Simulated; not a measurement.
Molecule: glyoxal, C$_{2}$H$_{2}$O$_{2}$ (charge 0, singlet). 
Structure (B3LYP-D3(BJ)/def2-TZVP minimum search):
```xyz
6

C      0.0079     0.7617    -0.0144
C     -0.0079    -0.7617     0.0144
O      1.0376     1.3794    -0.0260
H     -0.9919     1.2360    -0.0234
O     -1.0376    -1.3794     0.0260
H      0.9919    -1.2360     0.0234
```

Computed values are from the program. Correlated levels leave the core frozen unless marked. Open shells are spin-unrestricted. Spin-orbit coupling is left out. Non-relativistic. CBS marks a two-point X^-3 extrapolation of the correlation energy; Hartree-Fock from the larger set. The bracket is a focal-point correction in the basis named.

The Hartree-Fock reference is unstable (checked in the largest basis), which strains HF and MP2. 

Task: What is the T1 diagnostic at CCSD/cc-pVQZ?

Result: 0.016.

Task: What is the dipole moment at CCSD(T)/aug-cc-pVDZ?

Result: 0.00 D.

Task: What is the atomisation energy De at CCSD(T)/CBS(cc-pVTZ,cc-pVQZ)?

Result: 2645.0 kJ/mol.

Task: What is the vertical electron affinity (to the doublet; negative means unbound) at RI-MP2/CBS(aug-cc-pVTZ,aug-cc-pVQZ)+[CCSD(T)-MP2]/aug-cc-pVTZ?

Result: 0.58 eV.

Task: What is the total energy at CCSD(T)/CBS(cc-pVTZ,cc-pVQZ)?

Result: -227.5939 Eh.
